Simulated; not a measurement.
C4H10S (`CCC(C)S`). Charge 0, multiplicity 1.

Z-matrix (Å, degrees):
```
C
C 1 1.517
H 1 1.094 2 111.3
H 1 1.092 2 110.9 3 119.8
H 1 1.092 2 111.4 3 -120.7
C 2 1.522 1 114.9 3 54.7
H 2 1.097 1 109.2 3 -65.7
H 2 1.095 1 110.0 3 177.7
S 6 1.826 2 113.3 1 63.6
C 6 1.519 2 111.5 1 -176.3
H 6 1.094 2 109.4 1 -55.5
H 9 1.341 6 97.7 2 -66.9
H 10 1.091 6 111.5 2 177.3
H 10 1.094 6 110.8 2 -62.2
H 10 1.093 6 110.0 2 57.0
```

(1) What are the harmonic wavenumbers in cm⁻¹ at PBE0-D4/def2-TZVP (finite differences of forces, unscaled)? (Estimate.)

(2) Is this a minimum?

(3) Give the ideal-gas thermochemistry at 298.15 K and 1 bar (rigid rotor, harmonic oscillator; point group C1, symmetry number 1).

(4) And at 400, 500, 600, 800 and 1000 K?

## Answers

(1) The program gave: 114, 196, 224, 236, 264, 318, 386, 446, 641, 796, 855, 873, 972, 1016, 1057, 1097, 1147, 1180, 1254, 1305, 1326, 1383, 1403, 1404, 1466, 1483, 1489, 1491, 1500, 2718, 3027, 3045, 3048, 3056, 3078, 3118, 3121, 3128, 3136.

(2) Yes, all 39 modes are real.

(3) Zero-point energy 345.7 kJ/mol; H(298) − E = 367.1 kJ/mol; entropy 341.9 J/(mol·K), of which translation 165.0, rotation 112.2, vibration 64.6; G(298) − E = 265.1 kJ/mol.

(4) 
```tsv
T (K)	H − E (kJ/mol)	S (J/mol/K)	G − E (kJ/mol)
400	380.2	379.5	228.4
500	395.9	414.4	188.7
600	414.0	447.5	145.5
800	456.4	508.1	49.9
1000	504.9	562.2	-57.3
```

Wall times of runs on this molecule (15 atoms): PBE0-D4/def2-TZVP relaxation, 29 s; PBE0-D4/def2-TZVP vibrational analysis, 4.3 min. They ran on 4 threads of Intel Xeon. The hosts were shared, and the program was a development build.
